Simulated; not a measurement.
**Match the barriers**

Saddle point of C3H6F2, closed shell (C₃H₅F (C=C(C)F) + HF → C₃H₅F (C=C(C)F) + HF; bonds formed: H1–F7, C5–H6; bonds broken: H1–C2, H6–F7), PBE0-D4/def2-TZVP structure:

```xyz
11
angstrom
H -1.1244 -0.6594 -0.1348
C -0.0802 -1.0503 -0.7040
C 0.5056 0.2171 -0.5282
F 0.6135 0.9775 -1.5898
C 0.5975 0.8494 0.7257
H -0.6349 0.7128 0.8977
F -1.8586 0.0621 0.7987
H -0.1992 -1.3904 -1.7262
H 0.2470 -1.8072 0.0047
H 0.9639 1.8695 0.7269
H 0.9697 0.2187 1.5292
```

Program: an electronic-structure code. Basis: def2-TZVPP, with def2-QZVPP for the basis limit. Cores are frozen in the correlated methods. Extrapolation: Hartree–Fock as exp(−7.88 √X), correlation as X^−2.97. Four methods, as single points on the PBE0-D4 structures, gave these electronic barriers from the start structure: 152.9, 180.8, 211.1, 272.4 kJ/mol.

Task: The methods were, in alphabetical order, HF, MP2, PBE-D4, PBE0-D4. Which gave which? (A judgement: the text doesn't fix the answer.)

Result: Computed: PBE-D4 152.9; PBE0-D4 180.8; MP2 211.1; HF 272.4 kJ/mol. For comparison, CCSD(T) at an estimated basis limit (MP2 extrapolated from triple and quadruple zeta, plus CCSD(T) − MP2 in triple zeta) gives 214.1 kJ/mol.

T1 diagnostic: at most 0.018.

For scale, one of the runs: CCSD(T)/def2-TZVPP, 239 basis functions, launched by `dft run in.yaml --threads 4 --pin off --events-out ev --progress --plain --max-ram 9574MiB`. The run took 99 s on 4 CPU threads of a Oxide Virtual Turin-like (shared host), with 5.1 GiB of host memory at its peak.
